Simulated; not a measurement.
# C2H3NO2: rigid torsion scan

A script is to give a rigid torsion scan; the system is C2H3NO2. SMILES: N=C=C(O)O.

Computed with an electronic-structure code through its Python package. Level of theory: PBE0+D4/cc-pVDZ.

### 1 The system

Bond lengths: N1–C2 1.151 Å, C2–C3 1.289 Å, C3–O4 1.422 Å, C3–O5 1.384 Å, N1–H6 1.082 Å, O4–H7 0.941 Å, O5–H8 0.942 Å. Angles: N1–C2–C3 176.0°, C2–N1–H6 109.0°, C2–C3–O4 121.0°, C2–C3–O5 121.7°, O4–C3–O5 117.0°, C3–O4–H7 103.8°, C3–O5–H8 105.6°.

No structure file is read: the coordinates are typed or built in the script.

### 2 The code

File run_torsion.py:

```python
import dft as az
from ase import Atoms


def main() -> None:
    atoms = Atoms(["N", "C", "C", "O", "O", "H", "H", "H"], positions=[
        (-1.3539, -0.177, 1.4614),
        (-0.5924, -0.0381, 0.6101),
        (0.2735, 0.0296, -0.3421),
        (1.022, 1.2169, -0.568),
        (0.6112, -1.0802, -1.0969),
        (-1.5328, 0.7798, 1.9342),
        (1.5798, 0.9966, -1.2937),
        (0.0847, -1.7848, -0.7608),
    ])

    first = (
        az.Crystal.molecule_from_ase(atoms).calculation()
        .basis(gaussian="cc-pVDZ")
        .functional("pbe0", dispersion="d4")
        .relax(force_tolerance=0.02, max_steps=80)
    )
    atoms.positions = first.run(threads=1, pin="off").report["positions_ang"]

    start = atoms.get_dihedral(1, 2, 3, 6)
    energies = {}
    for turn in range(0, 360, 40):
        turned = atoms.copy()
        turned.set_dihedral(1, 2, 3, 6, start + turn, indices=[3, 6])
        setup = (
            az.Crystal.molecule_from_ase(turned).calculation()
            .basis(gaussian="cc-pVDZ")
            .functional("pbe0", dispersion="d4")
        )
        energies[round((start + turn) % 360)] = setup.run(threads=1, pin="off").report["free_energy_ev"]
    floor = min(energies.values())
    print("dihedral C1-C2-O3-H6 (deg)   E - E(min) (eV)")
    for angle, e in sorted(energies.items()):
        print(f"{angle:8d} {(e - floor):14.3f}  " + "#" * int(30 * (e - floor) / max(max(energies.values()) - floor, 1e-9)))


if __name__ == "__main__":
    main()
```

### 3 The calls as engine input

The package turns the script's settings into the engine's input (first run):

```yaml
crystal:
  periodic: [false, false, false]
  atoms:
    - { symbol: "N", position_ang: [-1.3539, -0.177, 1.4614] }
    - { symbol: C, position_ang: [-0.5924, -0.0381, 0.6101] }
    - { symbol: C, position_ang: [0.2735, 0.0296, -0.3421] }
    - { symbol: O, position_ang: [1.022, 1.2169, -0.568] }
    - { symbol: O, position_ang: [0.6112, -1.0802, -1.0969] }
    - { symbol: H, position_ang: [-1.5328, 0.7798, 1.9342] }
    - { symbol: H, position_ang: [1.5798, 0.9966, -1.2937] }
    - { symbol: H, position_ang: [0.0847, -1.7848, -0.7608] }
basis:
  gaussian:
    orbitals: cc-pVDZ
hamiltonian:
  xc: pbe0
  dispersion: d4
relax:
  f_tol: 0.02
  max_steps: 80
```

### 4 The run

Started as:

```
$ python run_torsion.py
```

Standard output:

```text
dihedral C1-C2-O3-H6 (deg)   E - E(min) (eV)
      12          0.123  #############################
      52          0.124  ##############################
      92          0.054  #############
     132          0.000
     172          0.052  ############
     212          0.077  ##################
     252          0.063  ###############
     292          0.088  #####################
     332          0.105  #########################
```

Run time: 61 s. Hardware: 1 thread of Arm Neoverse V2, shared host; peak memory 0.24 GiB.

### 5 The relaxation of run 0, step by step

Relaxation path:

| step | E - E(step 1) (eV) | largest force component (eV/Å) |
| --- | --- | --- |
| 1 | 0.0000 | 8.8074 |
| 2 | -1.3451 | 2.4294 |
| 3 | -2.1334 | 1.6612 |
| 4 | -2.3573 | 1.5048 |
| 5 | -2.1859 | 1.5966 |
| 6 | -2.5004 | 0.5166 |
| 7 | -2.5349 | 0.3210 |
| 8 | -2.5550 | 0.1784 |
| 9 | -2.5325 | 0.6979 |
| 10 | -2.5598 | 0.1302 |
| 11 | -2.5619 | 0.0924 |
| 12 | -2.5621 | 0.1199 |
| 13 | -2.5623 | 0.0469 |
| 14 | -2.5627 | 0.0256 |
| 15 | -2.5628 | 0.0113 |

Step 1 is the start. Steps 5, 9 were tried and not accepted.

Before: Bond lengths: N1–C2 1.151 Å, C2–C3 1.289 Å, C3–O4 1.422 Å, C3–O5 1.384 Å, N1–H6 1.082 Å, O4–H7 0.941 Å, O5–H8 0.942 Å. Angles: N1–C2–C3 176.0°, C2–N1–H6 109.0°, C2–C3–O4 121.0°, C2–C3–O5 121.7°, O4–C3–O5 117.0°, C3–O4–H7 103.8°, C3–O5–H8 105.6°.

After: Bond lengths: N1–C2 1.241 Å, C2–C3 1.320 Å, C3–O4 1.355 Å, C3–O5 1.370 Å, N1–H6 1.034 Å, O4–H7 0.970 Å, O5–H8 0.966 Å. Angles: N1–C2–C3 172.5°, C2–N1–H6 111.6°, C2–C3–O4 121.7°, C2–C3–O5 124.5°, O4–C3–O5 113.6°, C3–O4–H7 106.8°, C3–O5–H8 108.1°.

Run 0 is this relaxation; the runs after it count from 1.

### 6 What each run gave

One row for each of the 9 runs:

```csv
run,turn (°),energy from run 1 (eV),SCF cycles,CPU time (s)
1,0,0.0000,17,1.7
2,40,0.0524,18,1.8
3,80,0.0773,18,1.7
4,120,0.0630,17,1.7
5,160,0.0880,18,1.8
6,200,0.1053,18,1.8
7,240,0.1234,18,1.8
8,280,0.1238,18,1.8
9,320,0.0541,17,1.7
```

### 7 Outcome

```
              quantity     value
         runs compared         9
       range of energy  0.124 eV
lowest point, turn (°)         0
```

In words: The lowest point is at 132° and the highest at 52°, 0.124 eV (12.0 kJ/mol) above it, with the rest of the molecule held. Run 0: The relaxation took 12 moves; the largest shift is 0.561 Å, of atom 6 (H). The scan is rigid and the energies are electronic, in a modest basis. With rigid groups the curve can differ much from the relaxed path, the start wasn't checked as a minimum of this torsion, and equivalent turns needn't return to the same energy.
